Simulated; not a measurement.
Species: Al, charge 0, doublet.

Total energies in hartree. UHF or UKS for unpaired electrons; spin-orbit terms are left out. Cores are frozen in correlated methods. No relativity. Full CI freezes restricted core orbitals, also for open shells. Where a partner has so few electrons that a lower coupled-cluster level is exact, that level stands in.

```csv
species,HF/aug-cc-pV(T+d)Z,CCSD(T)/aug-cc-pV(T+d)Z,HF/aug-cc-pV(Q+d)Z,CCSD(T)/aug-cc-pV(Q+d)Z,FCI/aug-cc-pV(Q+d)Z
1: Al (doublet),-241.87922,-241.93162,-241.88045,-241.93382,-241.93427
2: Al+ (singlet),-241.67345,-241.71302,-241.67436,-241.71453,-241.71453
```

Task: Work out the first ionisation energy (Al+ (singlet) against Al (doublet)) in eV: take Hartree-Fock from aug-cc-pV(Q+d)Z, extrapolate the CCSD(T) correlation energy as X^-3 (X = 3, 4), and add FCI - CCSD(T) in aug-cc-pV(Q+d)Z. 1 hartree = 27.211 eV.

Result: 
Species 1: correlation (64·(-0.05337) - 27·(-0.05240))/37 = -0.05408; step -0.00045; E1 = -241.88045 + (-0.05408) + (-0.00045) = -241.93498
Species 2: correlation (64·(-0.04017) - 27·(-0.03957))/37 = -0.04061; step +0.00000; E2 = -241.67436 + (-0.04061) + (+0.00000) = -241.71497
-1·E1 +1·E2 = 0.22001 hartree = 5.99 eV. Measured: 5.99 eV (NIST values in pymatgen's periodic table), between the lowest fine-structure levels. The composite differs from it by +0.00 eV; core, relativistic and spin-orbit terms are not in it.
